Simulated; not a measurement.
We consider rock-salt CaTe, described by PBE0 (PAW).

Run with plane-wave cutoff 460 eV, 8×8×8 k mesh, Fermi–Dirac smearing 0.01 eV, scalar-relativistic PAW data made under PBE.

Response to compression and expansion:

```csv
V (Å³/atom),P (GPa),direct gap at Γ (eV),smallest gap on the k mesh (eV)
30.777,2.31,4.625,2.807
31.298,1.52,4.648,2.863
32.397,0.05,4.541,2.971
33.206,-0.88,4.404,3.044
34.016,-1.70,4.274,3.110
```

The fundamental gap (2.98 eV at the equilibrium volume, on the SCF mesh) lies elsewhere than Γ–Γ.

Spin–orbit coupling is not included; with these elements it can move the gap by several tenths of an eV or more.

The program is a code for electronic structure.
